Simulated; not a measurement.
in.yaml

```yaml
crystal:
  periodic: [false, false, false]
  atoms:
    - {symbol: Ge, position_ang: [0.000000, -0.029427, 0.728639]}
    - {symbol: Al, position_ang: [0.000000, 0.088406, -1.859750]}
    - {symbol: H, position_ang: [0.000000, 1.225864, -0.440379]}
    - {symbol: H, position_ang: [0.000000, -1.471647, -2.287408]}
basis:
  gaussian: {orbitals: "6-31G*"}
magnetization: {spin_polarized: false, initial_magnetization: 3}
correlation: {method: ccsd_t, electrons: outside_noble_gas}
output: {forces: true}
```

```sh
$ dft run in.yaml --threads 1 --pin off --events-out ev --progress --plain --max-ram 2393MiB
```

Problem. Roughly how long does this take on 1 thread of Arm Neoverse V1, shared host, and how much host memory?

Solution. 5.5 s wall and 0.15 GiB.

```
539 factors; integrals over basis functions are off by at most 9.8e-4 eV
mean field evaluation 1: about -63076.4587 eV, gradient 6.9e0 eV
mean field evaluation 2: about -63076.4738 eV, gradient 7.0e0 eV
mean field evaluation 4: about -63077.2585 eV, gradient 1.1e0 eV
mean field evaluation 8: about -63077.2731 eV, gradient 1.2e-1 eV
mean field evaluation 16: about -63077.2371 eV, gradient 1.1e0 eV
mean field evaluation 32: about -63074.9592 eV, gradient 7.9e-1 eV
mean field -63077.27344865 eV, -2318.0470439262 hartree, gradient 2.1e-6 eV, S^2 3.750000; 1 other end points of the search recorded, 0 dependent functions left out
mean field evaluation 64: about -63077.2134 eV, gradient 2.8e0 eV
determinant -63077.27344865 eV, -2318.0470439262 hartree, with singles and doubles -63080.97793906 eV, -2318.1831814380 hartree
determinant -63074.94195628 eV, -2317.9613631620 hartree, with singles and doubles -63078.84360225 eV, -2318.1047460067 hartree
19 core orbitals not correlated: weight in the atoms' cores, before any rotation towards them, 1.000 or more for the frozen orbitals, at most 0.000 for the correlated occupied ones
reference -63077.27344865 eV, -2318.0470439262 hartree; 6, 3 occupied and 33, 36 virtual orbitals, 539 factors
second order -2.79891221 eV of doubles, -0.07531438 eV of singles
cycle   1  -3.70070249 eV  change   -6.9e-2 eV  update   1.8e-2
cycle   2  -3.70872235 eV  change   -8.0e-3 eV  update   5.6e-3
cycle   3  -3.71159783 eV  change   -2.9e-3 eV  update   1.8e-3
cycle   4  -3.71266010 eV  change   -1.1e-3 eV  update   6.6e-4
cycle   5  -3.71306520 eV  change   -4.1e-4 eV  update   2.9e-4
cycle   6  -3.71323467 eV  change   -1.7e-4 eV  update   1.1e-4
cycle   7  -3.71327274 eV  change   -3.8e-5 eV  update   3.8e-5
cycle   8  -3.71327539 eV  change   -2.7e-6 eV  update   1.4e-5
cycle   9  -3.71327528 eV  change    1.1e-7 eV  update   5.9e-6
cycle  10  -3.71327561 eV  change   -3.3e-7 eV  update   2.6e-6
cycle  11  -3.71327577 eV  change   -1.5e-7 eV  update   1.2e-6
cycle  12  -3.71327582 eV  change   -5.9e-8 eV  update   4.6e-7
perturbative correction -0.13088217 eV, -0.0048098309 hartree
the calculation of the forces begins
Total energy: -63081.11760664 eV, -2318.1883141267 hartree
Atom 0 at     0.000000    -0.029427     0.728639 Å, force     0.000000    -0.189308     0.345501 eV/Å
Atom 1 at     0.000000     0.088406    -1.859750 Å, force    -0.000000     0.136459    -0.145522 eV/Å
Atom 2 at     0.000000     1.225864    -0.440379 Å, force     0.000000     0.197854    -0.155117 eV/Å
Atom 3 at     0.000000    -1.471647    -2.287408 Å, force     0.000000    -0.145005    -0.044863 eV/Å
Dipole moment:     0.000000     0.094608    -0.157831 e Å
```

Forces (eV/Å):
```
Ge   0.000 -0.189  0.346
Al   0.000  0.136 -0.146
H    0.000  0.198 -0.155
H    0.000 -0.145 -0.045
```
